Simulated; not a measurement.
Input (wB97X-V/def2-TZVPD):

Input:
```yaml
crystal:
  periodic: [false, false, false]
  atoms:
    - {symbol: C, position_ang: [0.66635149, -0.08229039, 0.02948477]}
    - {symbol: C, position_ang: [-0.57464739, 0.07096549, -0.02542704]}
    - {symbol: H, position_ang: [1.73846136, -0.21468951, 0.07692356]}
    - {symbol: H, position_ang: [-1.02215701, 1.01799782, -0.36525859]}
    - {symbol: H, position_ang: [-1.26652897, -0.73535889, 0.26398866]}
basis:
  gaussian:
    orbitals: def2-TZVPD
hamiltonian:
  xc: {name: wB97X-V}
total_charge: 1
output: {forces: true}
```

Output:

```
WARN dft: RAYON_NUM_THREADS=1 ignored (pool sized by the plan → 1); use --threads N
Functional definition: wB97X-V
integrals: 0.02 GiB planned
501 factors; their error is unknown
integrals: 0.06 GiB planned
202 factors; integrals over basis functions are off by at most 2.3e-5 eV
mean field: 0.31 GiB planned
mean field evaluation 1: about -2106.9119 eV, gradient 4.5e1 eV
mean field evaluation 2: about -2109.4571 eV, gradient 2.9e1 eV
mean field evaluation 4: about -2111.2173 eV, gradient 1.4e0 eV
mean field evaluation 8: about -2111.2117 eV, gradient 5.1e-2 eV
mean field -2111.21171597 eV, -77.5855995312 hartree, gradient 2.6e-5 eV, S^2 0.000000; 0 other end points of the search recorded, 0 dependent functions left out
the calculation of the forces begins
reference -2111.21171461 eV, -77.5855994813 hartree; 7, 7 occupied and 94, 94 virtual orbitals, 501 factors
Total energy: -2111.21171461 eV, -77.5855994813 hartree
Atom 0 at     0.666351    -0.082290     0.029485 Å, force     0.041898    -0.005174     0.001854 eV/Å
Atom 1 at    -0.574647     0.070965    -0.025427 Å, force    -0.264353     0.032646    -0.011697 eV/Å
Atom 2 at     1.738461    -0.214690     0.076924 Å, force     0.120752    -0.014912     0.005343 eV/Å
Atom 3 at    -1.022157     1.017998    -0.365259 Å, force     0.054822     0.022206    -0.007973 eV/Å
Atom 4 at    -1.266529    -0.735359     0.263989 Å, force     0.046881    -0.034765     0.012473 eV/Å
Dipole moment:     0.124934    -0.015429     0.005528 e Å
```
